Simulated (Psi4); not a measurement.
# BCl2 (SMILES Cl[B]Cl): UTPSS/def2-TZVP

Aim: the vertical ionisation energy of BCl2 at UTPSS/def2-TZVP, from 2 runs. 

Program for the calculation: Psi4 1.11.

**1. The system as given**

BCl2 has 3 atoms, charge 0, and is taken as a doublet. As SMILES, `Cl[B]Cl`. The coordinates come from a PBE0-D4/def2-TZVP relaxation.

Bond lengths: Cl1–B2 1.720 Å, B2–Cl3 1.720 Å. Angles: Cl1–B2–Cl3 125.4°.

**2. Energy and gradient at UTPSS/def2-TZVP**

The input, bcl2.xyz:

```xyz
3
BCl2
Cl     0.371500    -1.525600     0.030000
B     -0.463900    -0.050300    -0.256900
Cl     0.081500     1.511100     0.213700
```

The input, run_ase.py:

```python
import numpy as np
from ase.calculators.psi4 import Psi4
from ase.io import read

atoms = read('bcl2.xyz')
calc = Psi4(atoms=atoms, method='tpss', basis='def2-TZVP', memory='1600MB', num_threads=1, charge=0, multiplicity=2, label='bcl2', reference='uks')
calc.psi4.set_options({'puream': True, 'e_convergence': 1e-09, 'd_convergence': 1e-08, 'scf_type': 'pk', 'dft_radial_points': 99, 'dft_spherical_points': 590, 'maxiter': 100})
atoms.calc = calc

forces = atoms.get_forces()
print(f'energy: {atoms.get_potential_energy():.6f} eV')
print('forces / eV A^-1')
print(np.round(forces, 5))
```

The run is started by

```console
$ python run_ase.py
```

bcl2.dat:

```text
gradient() will perform analytic gradient computation.

   => Loading Basis Set <=

    Name: DEF2-TZVP
    Role: ORBITAL
    Keyword: BASIS

         ---------------------------------------------------------
                                   SCF
                              UKS Reference
                        1 Threads,   1525 MiB Core
         ---------------------------------------------------------

  ==> Geometry <==

    Molecular point group: c1
    Full point group: C1

    Geometry (in Angstrom), charge = 0, multiplicity = 2:

       Center              X                  Y                   Z               Mass
    ------------   -----------------  -----------------  -----------------  -----------------
         CL           0.238898766027    -1.512494927756    -0.040337604819    34.968852682000
         B           -0.596501233973    -0.037194927756    -0.327237604819    11.009305360000
         CL          -0.051101233973     1.524205072244     0.143362395181    34.968852682000

  Running in c1 symmetry.

  Rotational constants: A =      2.84948  B =      0.10323  C =      0.09963 [cm^-1]
  Rotational constants: A =  85425.26624  B =   3094.90399  C =   2986.69779 [MHz]
  Nuclear repulsion =  102.359078461763886

  Charge       = 0
  Multiplicity = 2
  Electrons    = 39
  Nalpha       = 20
  Nbeta        = 19

  ==> Algorithm <==

  SCF Algorithm Type is PK.
  DIIS enabled.
  MOM disabled.
  Fractional occupation disabled.
  Guess Type is SAD.
  Energy threshold   = 1.00e-09
  Density threshold  = 1.00e-08
  Integral threshold = 1.00e-12

  ==> Primary Basis <==

  Basis Set: DEF2-TZVP
    Blend: DEF2-TZVP
    Number of shells: 37
    Number of basis functions: 105
    Number of Cartesian functions: 120
    Spherical Harmonics?: true
    Max angular momentum: 3

  ==> DFT Potential <==

   => LibXC <=

    Version 7.1.2

   => Composite Functional: TPSS <=

    TPSS Meta-GGA XC Functional

    Deriv               =              1
    GGA                 =           TRUE
    Meta                =           TRUE

    Exchange Hybrid     =          FALSE
    MP2 Hybrid          =          FALSE

   => Exchange Functionals <=

    1.0000   XC_MGGA_X_TPSS

   => Correlation Functionals <=

    1.0000   XC_MGGA_C_TPSS

   => LibXC Density Thresholds  <==

    XC_MGGA_C_TPSS:  1.00E-15
    XC_MGGA_X_TPSS:  1.00E-15

   => Molecular Quadrature <=

    Radial Scheme          =       TREUTLER
    Pruning Scheme         =           NONE
    Nuclear Scheme         =       TREUTLER

    Blocking Scheme        =         OCTREE
    BS radius alpha        =              1
    Pruning alpha          =              1
    Radial Points          =             99
    Spherical Points       =            590
    Total Points           =         166078
    Total Blocks           =           1316
    Max Points             =            256
    Max Functions          =            100
    Weights Tolerance      =       1.00E-15

  ==> Integral Setup <==

  Using in-core PK algorithm.
   Calculation information:
      Number of atoms:                   3
      Number of AO shells:              37
      Number of primitives:             74
      Number of atomic orbitals:       120
      Number of basis functions:       105

      Integral cutoff                 1.00e-12
      Number of threads:                 1

  Performing in-core PK
  Using 30974790 doubles for integral storage.
  We computed 216777 shell quartets total.
  Whereas there are 247456 unique shell quartets.

  ==> DiskJK: Disk-Based J/K Matrices <==

    J tasked:                  Yes
    K tasked:                   No
    wK tasked:                  No
    Memory [MiB]:              927
    Schwarz Cutoff:          1E-12

  Cached 20.1% of DFT collocation blocks in 0.201 [GiB].

  Minimum eigenvalue in the overlap matrix is 1.6940846838E-03.
  Reciprocal condition number of the overlap matrix is 3.6218711291E-04.
    Using symmetric orthogonalization.

  ==> Pre-Iterations <==

  SCF Guess: Superposition of Atomic Densities via on-the-fly atomic UHF (no occupation information).

   -------------------------
    Irrep   Nso     Nmo
   -------------------------
     A        105     105
   -------------------------
    Total     105     105
   -------------------------

  ==> Iterations <==

                        Total Energy        Delta E     RMS |[F,P]|

   @UKS iter SAD:  -945.23012831395999   -9.45230e+02   0.00000e+00
   @UKS iter   1:  -945.22320668025782    6.92163e-03   4.85177e-03 ADIIS/DIIS
   @UKS iter   2:  -945.10016520544343    1.23041e-01   5.96750e-03 ADIIS/DIIS
   @UKS iter   3:  -945.31997271338241   -2.19808e-01   1.73742e-03 ADIIS/DIIS
   @UKS iter   4:  -945.33542380485846   -1.54511e-02   3.38430e-04 ADIIS/DIIS
   @UKS iter   5:  -945.33605998631253   -6.36181e-04   7.77788e-05 DIIS
   @UKS iter   6:  -945.33609925946314   -3.92732e-05   1.75816e-05 DIIS
   @UKS iter   7:  -945.33610111430210   -1.85484e-06   6.95923e-06 DIIS
   @UKS iter   8:  -945.33610145769819   -3.43396e-07   9.41553e-07 DIIS
   @UKS iter   9:  -945.33610146860849   -1.09103e-08   1.97671e-07 DIIS
   @UKS iter  10:  -945.33610146909666   -4.88171e-10   6.29768e-08 DIIS
   @UKS iter  11:  -945.33610146910678   -1.01181e-11   5.32942e-08 DIIS
   @UKS iter  12:  -945.33610146912486   -1.80762e-11   4.32797e-09 DIIS
  Energy and wave function converged.

  ==> Post-Iterations <==

   Electrons on quadrature grid:
      Nalpha   =   19.9999999502 ; deviation = -4.983e-08
      Nbeta    =   18.9999999575 ; deviation = -4.246e-08
      Ntotal   =   38.9999999077 ; deviation = -9.229e-08

   @Spin Contamination Metric:   3.690585205E-03
   @S^2 Expected:                7.500000000E-01
   @S^2 Observed:                7.536905852E-01
   @S   Expected:                5.000000000E-01
   @S   Observed:                5.000000000E-01

    Orbital Energies [Eh]
    ---------------------

    Alpha Occupied:

       1A   -101.019520     2A   -101.019513     3A     -9.271244
       4A     -9.271235     5A     -7.047783     6A     -7.047775
       7A     -7.042843     8A     -7.042834     9A     -7.041130
      10A     -7.041122    11A     -6.704078    12A     -0.824444
      13A     -0.794953    14A     -0.481282    15A     -0.411978
      16A     -0.363449    17A     -0.362170    18A     -0.319480
      19A     -0.307375    20A     -0.195490

    Alpha Virtual:

      21A     -0.102567    22A      0.035324    23A      0.047130
      24A      0.073039    25A      0.106572    26A      0.109379
      27A      0.110392    28A      0.226265    29A      0.229582
      30A      0.251532    31A      0.262779    32A      0.264752
      33A      0.325809    34A      0.328687    35A      0.339115
      36A      0.361975    37A      0.364880    38A      0.397311
      39A      0.426360    40A      0.446492    41A      0.529624
      42A      0.538997    43A      0.588929    44A      0.621386
      45A      0.646189    46A      0.739224    47A      0.760766
      48A      0.761632    49A      0.872882    50A      0.882200
      51A      0.935474    52A      0.948736    53A      1.009134
      54A      1.054365    55A      1.530206    56A      1.554884
      57A      1.561278    58A      1.621057    59A      1.622963
      60A      1.625686    61A      1.668861    62A      1.684964
      63A      1.686105    64A      1.698244    65A      1.749050
      66A      1.750689    67A      1.795474    68A      1.800842
      69A      1.809559    70A      1.853096    71A      1.867302
      72A      1.883093    73A      1.940209    74A      1.958384
      75A      2.025382    76A      2.027764    77A      2.036697
      78A      2.055148    79A      2.128546    80A      2.168760
      81A      2.186521    82A      2.192713    83A      2.211203
      84A      2.223068    85A      2.264558    86A      2.381236
      87A      2.397761    88A      2.421265    89A      2.544655
      90A      2.650395    91A      2.847449    92A      2.917942
      93A      2.929120    94A      3.102502    95A      3.216068
      96A      3.274915    97A     10.594042    98A     10.612554
      99A     10.622975   100A     10.659470   101A     11.040410
     102A     11.122624   103A     13.898903   104A     24.746716
     105A     24.922766

    Beta Occupied:

       1A   -101.018811     2A   -101.018803     3A     -9.270627
       4A     -9.270618     5A     -7.046517     6A     -7.046509
       7A     -7.042636     8A     -7.042627     9A     -7.039974
      10A     -7.039966    11A     -6.692515    12A     -0.820042
      13A     -0.791445    14A     -0.470193    15A     -0.405963
      16A     -0.357850    17A     -0.346771    18A     -0.319054
      19A     -0.303273

    Beta Virtual:

      20A     -0.105870    21A     -0.073447    22A      0.043237
      23A      0.054765    24A      0.085049    25A      0.116596
      26A      0.119337    27A      0.129556    28A      0.233739
      29A      0.242507    30A      0.256049    31A      0.277745
      32A      0.279801    33A      0.332715    34A      0.334856
      35A      0.340346    36A      0.365597    37A      0.374574
      38A      0.398364    39A      0.438765    40A      0.462959
      41A      0.532509    42A      0.552082    43A      0.610173
      44A      0.633029    45A      0.658994    46A      0.779027
      47A      0.782710    48A      0.785344    49A      0.891394
      50A      0.898340    51A      0.945394    52A      0.961288
      53A      1.019831    54A      1.062832    55A      1.539983
      56A      1.574301    57A      1.583817    58A      1.636676
      59A      1.647142    60A      1.654441    61A      1.678482
      62A      1.687064    63A      1.693735    64A      1.701755
      65A      1.754236    66A      1.758306    67A      1.808941
      68A      1.822548    69A      1.848270    70A      1.867507
      71A      1.898064    72A      1.899514    73A      1.947150
      74A      1.975437    75A      2.027858    76A      2.030227
      77A      2.042588    78A      2.063807    79A      2.161533
      80A      2.171281    81A      2.191324    82A      2.195139
      83A      2.216328    84A      2.246332    85A      2.276836
      86A      2.388809    87A      2.404259    88A      2.436958
      89A      2.558617    90A      2.665893    91A      2.858677
      92A      2.937452    93A      2.939598    94A      3.115792
      95A      3.235081    96A      3.286810    97A     10.594998
      98A     10.615116    99A     10.623955   100A     10.662330
     101A     11.043566   102A     11.125518   103A     13.916839
     104A     24.748497   105A     24.924394

    Final Occupation by Irrep:
              A
    DOCC [    19 ]
    SOCC [     1 ]
    NA   [    20 ]
    NB   [    19 ]

  @UKS Final Energy:  -945.33610146912486

   => Energetics <=

    Nuclear Repulsion Energy =            102.3590784617638860
    One-Electron Energy =               -1507.1716610267010310
    Two-Electron Energy =                 520.0944369199544326
    DFT Exchange-Correlation Energy =     -60.6179558241420651
    Empirical Dispersion Energy =           0.0000000000000000
    VV10 Nonlocal Energy =                  0.0000000000000000
    Total Energy =                       -945.3361014691248556

  UHF NO Occupations:
  HONO-2 :   18  A 1.9993034
  HONO-1 :   19  A 1.9990680
  HONO-0 :   20  A 1.0000000
  LUNO+0 :   21  A 0.0009320
  LUNO+1 :   22  A 0.0006966
  LUNO+2 :   23  A 0.0000917
  LUNO+3 :   24  A 0.0000586

Computation Completed

Properties will be evaluated at   0.000000,   0.000000,   0.000000 [a0]

Properties computed using the SCF density matrix

 Multipole Moments:

 ------------------------------------------------------------------------------------
     Multipole            Electronic (a.u.)      Nuclear  (a.u.)        Total (a.u.)
 ------------------------------------------------------------------------------------

 L = 1.  Multiply by 2.5417464519 to convert [e a0] to [Debye]
 Dipole X            :         -0.2680913            0.3969405            0.1288492
 Dipole Y            :         -0.0168260            0.0247513            0.0079253
 Dipole Z            :         -0.1470858            0.2177596            0.0706738
 Magnitude           :                                                    0.1471724

 ------------------------------------------------------------------------------------

	total time  =         17 seconds =       0.28 minutes

         ------------------------------------------------------------
                                   SCF GRAD
         ------------------------------------------------------------

  ==> Geometry <==

    Molecular point group: c1
    Full point group: C1

    Geometry (in Angstrom), charge = 0, multiplicity = 2:

       Center              X                  Y                   Z               Mass
    ------------   -----------------  -----------------  -----------------  -----------------
         CL           0.238898766027    -1.512494927756    -0.040337604819    34.968852682000
         B           -0.596501233973    -0.037194927756    -0.327237604819    11.009305360000
         CL          -0.051101233973     1.524205072244     0.143362395181    34.968852682000

  Nuclear repulsion =  102.359078461763886

  ==> Basis Set <==

  Basis Set: DEF2-TZVP
    Blend: DEF2-TZVP
    Number of shells: 37
    Number of basis functions: 105
    Number of Cartesian functions: 120
    Spherical Harmonics?: true
    Max angular momentum: 3

  ==> DirectJKGrad: Integral-Direct SCF Gradients <==

    Gradient:                    1
    J tasked:                  Yes
    K tasked:                   No
    wK tasked:                  No
    Integrals threads:           1
    Schwarz Cutoff:          1E-12

  ==> DFT Potential <==

   => LibXC <=

    Version 7.1.2

   => Composite Functional: TPSS <=

    TPSS Meta-GGA XC Functional

    Deriv               =              1
    GGA                 =           TRUE
    Meta                =           TRUE

    Exchange Hybrid     =          FALSE
    MP2 Hybrid          =          FALSE

   => Exchange Functionals <=

    1.0000   XC_MGGA_X_TPSS

   => Correlation Functionals <=

    1.0000   XC_MGGA_C_TPSS

   => LibXC Density Thresholds  <==

    XC_MGGA_C_TPSS:  1.00E-15
    XC_MGGA_X_TPSS:  1.00E-15

   => Molecular Quadrature <=

    Radial Scheme          =       TREUTLER
    Pruning Scheme         =           NONE
    Nuclear Scheme         =       TREUTLER

    Blocking Scheme        =         OCTREE
    BS radius alpha        =              1
    Pruning alpha          =              1
    Radial Points          =             99
    Spherical Points       =            590
    Total Points           =         166078
    Total Blocks           =           1316
    Max Points             =            256
    Max Functions          =            100
    Weights Tolerance      =       1.00E-15

  -Total Gradient:
     Atom            X                  Y                   Z
    ------   -----------------  -----------------  -----------------
       1       -0.003149739897     0.006074765337    -0.001024212345
       2        0.005104354278     0.000298876967     0.002798045696
       3       -0.001952128822    -0.006373487635    -0.001772469823

	total time  =          6 seconds =       0.10 minutes
```

The script printed:

```text
energy: -25723.905580 eV
forces / eV A^-1
[[ 0.16197 -0.31238  0.05267]
 [-0.26248 -0.01537 -0.14388]
 [ 0.10038  0.32774  0.09114]]
```

It took 24 s on 1 thread of Intel Xeon 6975P-C (Granite Rapids), shared host; peak memory 0.68 GiB.

(Continued in part 2 of 2.)
